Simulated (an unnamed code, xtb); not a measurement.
Pulling on the C1–C2 bond in C3H8 (SMILES CCC) (multiplicity 1 held, fragments rigid). Energies count from the point at 1.526 Å.
Geometry at that point (charge 0, multiplicity 1):
```csv
atom,x (Å),y (Å),z (Å)
C,1.1922,0.5035,-0.0893
C,0.1125,-0.5740,-0.0332
C,-1.2918,0.0046,0.1186
H,2.1880,0.0694,-0.1978
H,1.0287,1.1785,-0.9332
H,1.1895,1.1087,0.8208
H,0.3186,-1.2529,0.7998
H,0.1590,-1.1836,-0.9405
H,-2.0484,-0.7814,0.1567
H,-1.3760,0.5935,1.0355
H,-1.5368,0.6632,-0.7185
```

R- and RO- levels are restricted; in cc, def2 and unpolarised 6-31G sets they are followed outwards from rest. Unrestricted levels (U-) break spin symmetry where that is lower. Active spaces are followed from a long bond inwards. Levels need not reach the same state.

Cores are frozen in the correlated methods.

Programs: unnamed code; xtb for the GFN methods. Values without a source in brackets are computed. The GFN methods have no spin term and hold the electronic entropy of 300 K.

```csv
level,energy at R = 4.885 Å (kcal/mol)
GFN2-xTB,141.20
U-HF/cc-pVDZ,81.90
R-SCS-MP2/cc-pVDZ,[?]
U-CCSD/cc-pVDZ,107.23
R-CCSD(T)/cc-pVDZ,95.97
"CASSCF(2,2)/cc-pVDZ",94.76
"FIC-NEVPT4(SD) on CASSCF(2,2)/cc-pVDZ",107.94
"FIC-MRCISD on CASSCF(2,2)/cc-pVDZ",106.49
"FIC-MRCISD+Q on CASSCF(2,2)/cc-pVDZ",108.02
```

Some entries are withheld; supply them.


- R-SCS-MP2/cc-pVDZ, energy at R = 4.885 Å (kcal/mol): 98.56

Doubts at one or more of the structures used: a spin-contaminated determinant (U-HF/cc-pVDZ, U-CCSD/cc-pVDZ); a restricted determinant that unrestricted orbitals would lower (R-SCS-MP2/cc-pVDZ, R-CCSD(T)/cc-pVDZ); other coupled-cluster roots lie near (R-CCSD(T)/cc-pVDZ). With the bond pulled this far a closed-shell reference breaks down and perturbative corrections on it overshoot, so the R-CCSD(T) and R-SCS-MP2 values (95.97 and 98.56 kcal/mol, against 108.02 from FIC-MRCISD+Q) show a failure of these methods and are not the bond's true energy.
